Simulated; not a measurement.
## Nudged elastic band run: C2H7N

Input file:

```yaml
crystal:
  periodic: [false, false, false]
  atoms:
    - { symbol: C, position_ang: [-0.789862, 0.49572, -0.523693] }
    - { symbol: C, position_ang: [0.07852, -0.651745, -0.018269] }
    - { symbol: "N", position_ang: [1.192493, -0.26588, 0.829155] }
    - { symbol: H, position_ang: [-1.597912, 0.12689, -1.148037] }
    - { symbol: H, position_ang: [-0.205105, 1.195672, -1.11317] }
    - { symbol: H, position_ang: [-1.230559, 1.043838, 0.303768] }
    - { symbol: H, position_ang: [0.479277, -1.202179, -0.862803] }
    - { symbol: H, position_ang: [-0.534678, -1.352321, 0.53851] }
    - { symbol: H, position_ang: [0.875253, 0.209063, 1.649009] }
    - { symbol: H, position_ang: [1.815773, 0.349744, 0.34863] }
basis:
  gaussian: { orbitals: def2-TZVP }
hamiltonian:
  xc: hf
neb:
  order_check: false
  images: 5
  f_tol: 0.03
  max_iterations: 60
  final_atoms:
    - { symbol: C, position_ang: [-0.80245515, 0.50796925, -0.63730785] }
    - { symbol: C, position_ang: [0.06689877, -0.55695402, 0.00947403] }
    - { symbol: "N", position_ang: [1.22688262, 0.04254285, 0.64824432] }
    - { symbol: H, position_ang: [-1.65902054, 0.05915227, -1.12854302] }
    - { symbol: H, position_ang: [-0.23516047, 1.06889167, -1.37042647] }
    - { symbol: H, position_ang: [-1.17614993, 1.20775734, 0.10487235] }
    - { symbol: H, position_ang: [0.42478437, -1.2407427, -0.75279489] }
    - { symbol: H, position_ang: [-0.53966118, -1.14491423, 0.69971555] }
    - { symbol: H, position_ang: [1.8237333, -0.65312009, 1.04373692] }
    - { symbol: H, position_ang: [0.95334822, 0.65821967, 1.38612907] }
  initial_path:
    images:
      - { positions_ang: [[-0.789862, 0.49572, -0.523693], [0.07852, -0.651745, -0.018269], [1.192493, -0.26588, 0.829155], [-1.597912, 0.12689, -1.148037], [-0.205105, 1.195672, -1.11317], [-1.230559, 1.043838, 0.303768], [0.479277, -1.202179, -0.862803], [-0.534678, -1.352321, 0.53851], [0.875253, 0.209063, 1.649009], [1.815773, 0.349744, 0.34863]] }
      - { positions_ang: [[-0.76348009, 0.48387708, -0.53919859], [0.06966792, -0.65143497, -0.02006713], [1.19955278, -0.23231069, 0.77034929], [-1.5898165, 0.1285008, -1.13439212], [-0.19513246, 1.15632153, -1.18334968], [-1.18352759, 1.09465053, 0.27173813], [0.44677752, -1.24142828, -0.85246287], [-0.52838542, -1.3062397, 0.58058873], [0.99428932, -0.00130286, 1.65974002], [1.63325451, 0.51816857, 0.45015421]] }
      - { positions_ang: [[-0.73709818, 0.47203415, -0.55470418], [0.06081585, -0.65112495, -0.02186527], [1.20661255, -0.19874137, 0.71154359], [-1.58172099, 0.13011161, -1.12074724], [-0.18515992, 1.11697105, -1.25352935], [-1.13649618, 1.14546306, 0.23970826], [0.41427805, -1.28067757, -0.84212274], [-0.52209284, -1.2601584, 0.62266746], [1.11332564, -0.21166871, 1.67047104], [1.45073602, 0.68659313, 0.55167842]] }
      - { positions_ang: [[-0.71071627, 0.46019123, -0.57020977], [0.05196377, -0.65081492, -0.0236634], [1.21367233, -0.16517206, 0.65273788], [-1.57362549, 0.13172241, -1.10710235], [-0.17518738, 1.07762058, -1.32370903], [-1.08946476, 1.1962756, 0.20767839], [0.38177857, -1.31992685, -0.83178261], [-0.51580026, -1.2140771, 0.6647462], [1.23236196, -0.42203457, 1.68120206], [1.26821753, 0.8550177, 0.65320263]] }
      - { positions_ang: [[-0.7412959, 0.47611723, -0.5925758], [0.05694211, -0.61952795, -0.01261759], [1.21807576, -0.09593376, 0.65124003], [-1.6020905, 0.10753236, -1.11424924], [-0.19517841, 1.07471094, -1.33928151], [-1.11835982, 1.20010284, 0.17340971], [0.39611384, -1.29353213, -0.80545337], [-0.5237539, -1.19102281, 0.67640265], [1.42948574, -0.49906308, 1.46871368], [1.16326109, 0.78941836, 0.89751144]] }
      - { positions_ang: [[-0.77187553, 0.49204324, -0.61494182], [0.06192044, -0.58824099, -0.00157178], [1.22247919, -0.02669545, 0.64974217], [-1.63055552, 0.08334232, -1.12139613], [-0.21516944, 1.0718013, -1.35485399], [-1.14725488, 1.20393009, 0.13914103], [0.4104491, -1.26713742, -0.77912413], [-0.53170754, -1.16796852, 0.6880591], [1.62660952, -0.57609159, 1.2562253], [1.05830465, 0.72381902, 1.14182025]] }
      - { positions_ang: [[-0.80245515, 0.50796925, -0.63730785], [0.06689877, -0.55695402, 0.00947403], [1.22688262, 0.04254285, 0.64824432], [-1.65902054, 0.05915227, -1.12854302], [-0.23516047, 1.06889167, -1.37042647], [-1.17614993, 1.20775734, 0.10487235], [0.42478437, -1.2407427, -0.75279489], [-0.53966118, -1.14491423, 0.69971555], [1.8237333, -0.65312009, 1.04373692], [0.95334822, 0.65821967, 1.38612907]] }
```

Run as:

```bash
$ dft run input.yaml --threads 2 --pin off --max-ram 3072MiB --backend cpu --events-out ev --progress --plain --runs-dir out
```

Output, in part (warnings, iteration lines, the closing report on the highest movable image, with atoms numbered from 0):

```
NEB end point (image 0): max|allowed force component| = 6.375e-3 eV/Å (the criterion of neb.relax_end_points is 1.000e-2)
NEB end point (image 6): max|allowed force component| = 8.264e-3 eV/Å (the criterion of neb.relax_end_points is 1.000e-2)
NEB iter   1: max|band force component| = 5.572e0 eV/Å  barrier→ = 0.5231 eV  barrier← = 0.5298 eV  Δτ_max = 0.0875 Å  (223 SCF iters)
NEB iter   2: max|band force component| = 1.411e0 eV/Å  barrier→ = 0.1339 eV  barrier← = 0.1406 eV  Δτ_max = 0.0329 Å  (138 SCF iters)
NEB iter   3: max|band force component| = 4.548e-1 eV/Å  barrier→ = 0.1050 eV  barrier← = 0.1117 eV  CI = image 3  Δτ_max = 0.0291 Å  (147 SCF iters)
NEB iter   4: max|band force component| = 7.350e-2 eV/Å  barrier→ = 0.1001 eV  barrier← = 0.1068 eV  CI = image 3  Δτ_max = 0.0067 Å  (150 SCF iters)
NEB iter   5: max|band force component| = 2.166e-2 eV/Å  barrier→ = 0.0999 eV  barrier← = 0.1067 eV  CI = image 3  Δτ_max = 0.0000 Å  (423 SCF iters)
Total energy: -3654.54892724 eV, -134.3021959337 hartree
Atom 0 at    -0.759314     0.497947    -0.600523 Å, force    -0.002341     0.003174     0.000257 eV/Å
Atom 1 at     0.067125    -0.631831    -0.005646 Å, force     0.007090    -0.001739     0.003653 eV/Å
Atom 2 at     1.257436    -0.157598     0.694291 Å, force    -0.009394     0.011810     0.007078 eV/Å
Atom 3 at    -1.605603     0.107486    -1.155176 Å, force     0.001818    -0.000080    -0.000394 eV/Å
Atom 4 at    -0.160395     1.091524    -1.284804 Å, force    -0.000365     0.001696    -0.000096 eV/Å
Atom 5 at    -1.137277     1.156184     0.175728 Å, force    -0.000769     0.000260    -0.000953 eV/Å
Atom 6 at     0.366888    -1.305307    -0.802908 Å, force     0.000118    -0.001828     0.000069 eV/Å
Atom 7 at    -0.554614    -1.211811     0.669782 Å, force     0.002204     0.001428     0.000444 eV/Å
Atom 8 at     1.268095    -0.433189     1.651225 Å, force     0.001537    -0.008981    -0.001293 eV/Å
Atom 9 at     1.340861     0.835397     0.661132 Å, force     0.000102    -0.005739    -0.008766 eV/Å
Dipole moment:    -0.231051     0.116508     0.140767 e Å
```

It converged. A vibrational analysis at the climbing image gives one clearly imaginary mode, 290i cm⁻¹: a first-order saddle point.

Final band (atoms are numbered from 1 in the order of the input):

| image | path coordinate (Å) | energy (kJ/mol) | dihedral C1–C2–N3–H9 (°) |
| --- | --- | --- | --- |
| 0 | 0.00 | 0.0 | 60 |
| 1 | 0.40 | 2.2 | 79 |
| 2 | 0.79 | 7.1 | 100 |
| 3 | 1.19 | 9.6 | 121 |
| 4 | 1.60 | 6.9 | 142 |
| 5 | 2.01 | 1.7 | 163 |
| 6 | 2.43 | -0.6 | -178 |

The run took 26 s on 2 threads of Arm Neoverse V1, with other jobs on the host, peak memory 0.22 GiB.
